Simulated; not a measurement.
Reaction: BNH4 (SMILES NB) → BH2 (SMILES [BH2], doublet) + NH2 (SMILES [NH2], doublet) (the B-N bond breaks)
Each species at its own B3LYP-D3(BJ)/def2-TZVP minimum.

Total energies in hartree. Radicals and triplets start from unrestricted determinants; spin-orbit coupling is neglected. Cores are frozen in correlated methods. No relativity.

```csv
species,HF/cc-pVTZ,CCSD(T)/cc-pVTZ,HF/cc-pVQZ,CCSD(T)/cc-pVQZ,CCSDT(Q)/cc-pVTZ
1: BNH4 (SMILES BN),-81.52660,-81.88933,-81.53287,-81.91470,-81.89031
"2: BH2 (SMILES [BH2], doublet)",-25.76030,-25.86304,-25.76199,-25.86898,-25.86351
"3: NH2 (SMILES [NH2], doublet)",-55.58579,-55.79359,-55.59045,-55.81078,-55.79420
```

**Question.** Work out the bond dissociation energy (enthalpy at 298 K, B3LYP-D3(BJ) rigid-rotor harmonic-oscillator terms) in kcal/mol: take Hartree-Fock from cc-pVQZ, extrapolate the CCSD(T) correlation energy as X^-3 (X = 3, 4), and add CCSDT(Q) - CCSD(T) in cc-pVTZ. The further terms named in the bracket sum to -0.01119 hartree. 1 hartree = 627.51 kcal/mol.

**Answer.** 
Species 1: correlation (64·(-0.38183) - 27·(-0.36273))/37 = -0.39577; step -0.00098; E1 = -81.53287 + (-0.39577) + (-0.00098) = -81.92962
Species 2: correlation (64·(-0.10699) - 27·(-0.10274))/37 = -0.11009; step -0.00047; E2 = -25.76199 + (-0.11009) + (-0.00047) = -25.87255
Species 3: correlation (64·(-0.22033) - 27·(-0.20780))/37 = -0.22947; step -0.00061; E3 = -55.59045 + (-0.22947) + (-0.00061) = -55.82053
-1·E1 +1·E2 +1·E3 -0.01119 = 0.22535 hartree = 141.4 kcal/mol.
